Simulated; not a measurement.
Input file for the program: R-wB97M-V/def2-TZVPPD on SiH4 (SMILES [SiH4]) with ghost functions, monomers drawn apart or pushed together. Files ending in .json are basis or fitting sets from the Basis Set Exchange.

Input:
```yaml
crystal:
  periodic: [false, false, false]
  atoms:
    - {symbol: Si, position_ang: [0.11359857, 0.08073255, 0.20799973]}
    - {symbol: H, position_ang: [0.29234672, 1.46290707, -0.28733657]}
    - {symbol: H, position_ang: [-1.16901549, -0.02107690, 0.94080026]}
    - {symbol: H, position_ang: [1.22275424, -0.26374169, 1.12646178]}
    - {symbol: H, position_ang: [0.10614619, -0.86436804, -0.93038835]}
basis:
  gaussian:
    orbitals: def2-TZVPPD.json
    ghost_atoms:
      - {symbol: O, position_ang: [-0.27482550, -1.26223465, 3.54135482]}
      - {symbol: C, position_ang: [-0.15748349, -0.11029223, 3.48425710]}
      - {symbol: O, position_ang: [-0.04008768, 1.04220383, 3.42776146]}
hamiltonian:
  xc: {name: wB97M-V}
scf: {lower_state_search: off}
```

Program output:

```
WARN dft: RAYON_NUM_THREADS=1 ignored (pool sized by the plan → 1); use --threads N
Functional definition: wB97M-V
these checks for a lower state are left out or cut short: stability, starts, cluster_reference, orbital_swaps, neighbouring_geometries, increment
integrals: 0.19 GiB planned
1066 factors; their error is unknown
integrals: 0.22 GiB planned
322 factors; integrals over basis functions are off by at most 3.7e-5 eV
mean field: 1.43 GiB planned
mean field evaluation 1: about -7941.3991 eV, gradient 6.2e0 eV
mean field evaluation 2: about -7941.5346 eV, gradient 1.1e0 eV
mean field evaluation 4: about -7941.5474 eV, gradient 3.7e-1 eV
mean field evaluation 8: about -7941.5498 eV, gradient 2.3e-2 eV
mean field -7941.54976894 eV, -291.8465710327 hartree, gradient 3.8e-6 eV, S^2 0.000000; 0 other end points of the search recorded, 0 dependent functions left out
reference -7941.54981865 eV, -291.8465728597 hartree; 9, 9 occupied and 224, 224 virtual orbitals, 1066 factors
Total energy: -7941.54981865 eV, -291.8465728597 hartree
Checks for a lower state left out: stability, starts, cluster_reference, orbital_swaps, neighbouring_geometries, increment
```

The run converged.

Cost: roughly 4 core-seconds.
